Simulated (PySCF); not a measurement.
The electron affinity along group 16

Calculated with PySCF 2.14 from differences of total energies of unrestricted determinants, without spin-orbit coupling. Values in eV. The last column holds reference values (measured affinities from photodetachment; the arrow runs from anion to atom). Unmarked ones compare directly (S terms, centres of terms, or small fine structure); those marked * lie between the lowest fine-structure levels and include a spin-orbit shift.

```tsv
element	configurations	UHF	MP2 (valence)	SCS-MP2 (valence)	MP2 (valence and next inner shell)	SCS-MP2 (valence and next inner shell)	reference
O (aug-cc-pwCVQZ, non-relativistic)	[He] 2s2 2p5 → [He] 2s2 2p4	-0.573	1.494	1.475	1.498	1.474	1.461
S (aug-cc-pwCVQZ, non-relativistic)	[Ne] 3s2 3p5 → [Ne] 3s2 3p4	0.883	2.020	2.032	2.022	2.032	2.077 *
Te (aug-cc-pwCVQZ-PP with ECP28MDF, ECP)	[Kr] 4d10 5s2 5p5 → [Kr] 4d10 5s2 5p4	1.054	1.940	1.956	1.998	1.989	1.971 *
Po (aug-cc-pwCVQZ-PP with ECP60MDF, ECP)	[Xe] 4f14 5d10 6s2 6p5 → [Xe] 4f14 5d10 6s2 6p4	0.914	1.782	1.798	1.897	1.869	n/a
```

For Po a determinant mixes LS terms or the coupling is close to jj, so these rows are model values.

"Valence" correlates the outer s and p shells and, in groups 3 to 12 and the f block, the outer d or f shell, open or full, or the next shell where the ion has no valence electron left; the wider scheme adds the next inner shell.
